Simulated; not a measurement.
System: C$_{4}$H$_{10}$Si (charge 0, singlet). 
Coordinates optimised at B3LYP-D3(BJ)/def2-TZVP:
```xyz
15

C      2.9237     0.3824     0.4020
C      1.5522    -0.2141     0.3733
C      0.5279     0.2177    -0.3646
Si    -1.1617    -0.5572    -0.3519
C     -2.4754     0.6550     0.2231
H      3.1867     0.7054     1.4138
H      3.6749    -0.3562     0.1064
H      3.0019     1.2407    -0.2660
H      1.4071    -1.0773     1.0207
H      0.7013     1.0826    -1.0053
H     -1.1214    -1.7378     0.5489
H     -1.5167    -1.0254    -1.7179
H     -2.5037     1.5331    -0.4257
H     -2.2712     0.9945     1.2403
H     -3.4660     0.1958     0.2086
```


Quantity: enthalpy of formation at 298 K (from the atomisation energy, B3LYP-D3(BJ)/def2-TZVP harmonic zero-point and thermal terms from the program, and the atoms' enthalpies of formation in the G2/97 table, which holds older values for B and Si; no spin-orbit terms, and no core term in the frozen-core levels), in kcal/mol. Valence correlation only, unless marked. UHF or UKS for open shells. No spin-orbit coupling. Non-relativistic. The coupled-cluster limit lacks core correlation, which all-electron functionals hold. Basis-set limits of correlation are two-point, X^-3; Hartree-Fock from the larger set.

```csv
level,program,enthalpy of formation at 298 K (kcal/mol),minus last row
SVWN5/def2-TZVPD,unnamed code,-168.9,-168.2
BLYP-D4/def2-TZVPD,unnamed code + dftd4,7.1,7.8
revPBE-D4/def2-TZVPD,unnamed code + dftd4,8.1,8.8
PBE0-D3(BJ)/def2-TZVP,unnamed code + dftd3,-5.2,-4.5
r2SCAN0/def2-TZVPD,unnamed code,10.7,11.4
CAM-B3LYP-D3(BJ)/def2-TZVPD,unnamed code + dftd3,-5.9,-5.2
CAM-B3LYP/def2-TZVPD,unnamed code,-0.3,0.4
LC-wPBE-D4/def2-TZVPD,unnamed code + dftd4,-1.9,-1.2
wB97X-V/def2-TZVPD,unnamed code,-2.4,-1.7
B2PLYP/def2-TZVPD,unnamed code,16.7,17.4
MP2/aug-cc-pV(T+d)Z,unnamed code,15.4,16.1
RI-MP2/aug-cc-pV(Q+d)Z,unnamed code,-0.2,0.5
SCS-MP2/6-31G*,unnamed code,121.5,122.2
SCS-MP2/aug-cc-pV(D+d)Z,unnamed code,78.0,78.7
SCS-MP2/cc-pV(T+d)Z,unnamed code,20.6,21.3
CCSD/STO-3G,unnamed code,-109.9,-109.2
CCSD/6-31G,unnamed code,196.5,197.2
CCSD(T)/6-31G,unnamed code,189.7,190.4
CCSD(T)/6-31G*,unnamed code,121.0,121.7
CCSD(T)/aug-cc-pV(T+d)Z,unnamed code,23.9,24.6
"CCSD(T)/CBS(cc-pV(T+d)Z,cc-pV(Q+d)Z)",unnamed code,-0.7,0.0
```
